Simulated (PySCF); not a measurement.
Compound: 2-methoxyethanol, C₃H₈O₂.
Numbering: `[CH3:1][O:2][CH2:3][CH2:4][OH:5]` (hydrogens: H6, H7, H8 on C1; H9, H10 on C3; H11, H12 on C4; H13 on O5)

Structure used (PBE0-D3(BJ)/def2-TZVP), in Å, numbered top down from 1:
```
atom  x, y, z in Å
C1     1.1837    0.8230   -1.3347
O2     0.0050    0.3146   -0.7744
C3     0.2332   -0.4350    0.3942
C4    -1.1123   -0.8025    0.9638
O5    -1.8617    0.3385    1.3046
H6     1.7092    1.4840   -0.6322
H7     1.8682    0.0157   -1.6288
H8     0.9089    1.3936   -2.2217
H9     0.8166   -1.3408    0.1682
H10    0.7981    0.1654    1.1230
H11   -0.9769   -1.3863    1.8771
H12   -1.6512   -1.4282    0.2383
H13   -1.8494    0.9121    0.5316
```

Computed with PySCF at wB97X-D/pcSseg-2, non-relativistic, on one gas-phase PBE0-D3(BJ)/def2-TZVP geometry that isn't relaxed in the solvent. The solvent is an IEF-PCM continuum (cavity from Bondi-type radii × 1.2). Specific hydrogen bonds and non-electrostatic terms are outside this model.

Gas phase at wB97X-D/pcSseg-2: HOMO -9.70 eV, LUMO 2.32 eV, dipole 2.40 D.

Problem. What does the continuum do to the energy, the frontier levels and the dipole at wB97X-D/pcSseg-2 in chloroform?

Solution. 
```json
{"solvent": "chloroform", "ε": "4.711", "E(solvent) − E(gas) (kJ/mol)": "-16.16", "polarisation term (kJ/mol)": "-17.64", "distortion of the solute (kJ/mol)": "1.48", "HOMO (eV)": "-9.56", "LUMO (eV)": "2.52", "dipole (D)": "2.82"}
```

The first energy column is the sum of the next two and covers electrostatics alone.

Problem. Which radius a makes the point-dipole formula ΔE = −[(ε − 1)/(2ε + 1)]·μ²/a³ give the value in chloroform, with the gas-phase dipole?

Solution. μ = 0.946 au and |ΔE| = 0.00615 Eh give a = 1.97 Å; the farthest nucleus lies 2.77 Å from the centroid of the nuclei, so such a sphere wouldn't even hold the nuclei. The formula assumes a rigid point dipole at the centre of a sphere.

Problem. Give the dipole vector in the frame of the coordinates (D, pointing from negative to positive charge), gas and chloroform.

Solution. Gas (2.10, -0.41, -1.10), solvent (2.49, -0.54, -1.22). Its length changes by +18 % and its direction by 2°.

wB97X-D is run here without its empirical dispersion term; that term would change no orbital, density or response property at a fixed geometry.

Timing: of two timed runs behind this (wB97X-D/pcSseg-2 NMR shielding; inputs of 13 atoms), the shorter needed 50 s of wall time and the longer 53 s, on 2 threads of AMD EPYC. The hosts were shared with other jobs, which can slow a run.
